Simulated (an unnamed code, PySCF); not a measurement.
Species: CH$_{4}$Al, charge 0, multiplicity 2. It need not be the lowest isomer of its formula. 
Structure (B3LYP-D3(BJ)/def2-TZVP (unnamed code) minimum search):
```xyz
6

Al    -0.1553    -0.7257    -0.2821
C      0.3902     1.0380     0.4148
H     -0.0854     1.2043     1.3877
H      0.0248     1.8209    -0.2590
H      1.4665     1.1625     0.5334
H     -1.7285    -0.9816    -0.4832
```
Charge 0, spin multiplicity 2.
A spin state is the lowest found, not a proven ground state.

Quantity: enthalpy of formation at 298 K (from the atomisation energy, B3LYP-D3(BJ)/def2-TZVP harmonic zero-point and thermal terms from PySCF, and the atoms' enthalpies of formation in the G2/97 table; no spin-orbit terms, and no core term in the frozen-core levels), in kcal/mol. Cores are frozen in the correlated levels unless marked. UHF or UKS for open shells. Spin-orbit coupling is left out. No relativistic terms. The coupled-cluster limit lacks core correlation, which all-electron functionals hold. CBS marks a two-point X^-3 extrapolation of the correlation energy; Hartree-Fock from the larger set. The bracket is a focal-point correction in the basis named.

```
level                                                                             program  enthalpy of formation at 298 K (kcal/mol)
-------------------------------------------------------------------------  --------------  -----------------------------------------
PBE-D3(BJ)/def2-TZVPD                                                     unnamed + dftd3                                       45.2
BP86-D3(BJ)/def2-TZVPD                                                      PySCF + dftd3                                       35.5
B3LYP-D4/def2-TZVPD                                                       unnamed + dftd4                                       46.7
PBE0-D3(BJ)/def2-TZVP                                                     unnamed + dftd3                                       48.0
TPSSh-D4/def2-TZVPD                                                         PySCF + dftd4                                       38.5
r2SCAN0-D4/def2-TZVPD                                                     unnamed + dftd4                                       47.4
r2SCAN0/def2-TZVPD                                                                unnamed                                       47.9
PW6B95/def2-TZVPD                                                                   PySCF                                       48.6
HSE06-D3(BJ)/def2-TZVPD                                                   unnamed + dftd3                                       47.9
CAM-B3LYP-D4/def2-TZVPD                                                   unnamed + dftd4                                       45.6
LC-wPBE-D4/def2-TZVPD                                                     unnamed + dftd4                                       45.9
B2GP-PLYP-D3(BJ)/def2-TZVPD                                               unnamed + dftd3                                       53.0
MP2/STO-3G                                                                        unnamed                                      -26.3
MP2/aug-cc-pV(D+d)Z                                                               unnamed                                       73.8
MP2/cc-pV(D+d)Z                                                                   unnamed                                       78.0
RI-MP2/aug-cc-pV(T+d)Z                                                            unnamed                                       54.3
RI-MP2/CBS(cc-pV(T+d)Z,cc-pV(Q+d)Z)                                               unnamed                                       46.6
CCSD/def2-SVP                                                                     unnamed                                       70.0
CCSD/def2-SVPD                                                                    unnamed                                       67.8
RI-MP2/CBS(def2-TZVPP,def2-QZVPP)+[CCSD(T)-MP2]/def2-TZVPP                        unnamed                                       47.8
RI-MP2/CBS(aug-cc-pV(T+d)Z,aug-cc-pV(Q+d)Z)+[CCSD(T)-MP2]/aug-cc-pV(T+d)Z         unnamed                                       47.4
```
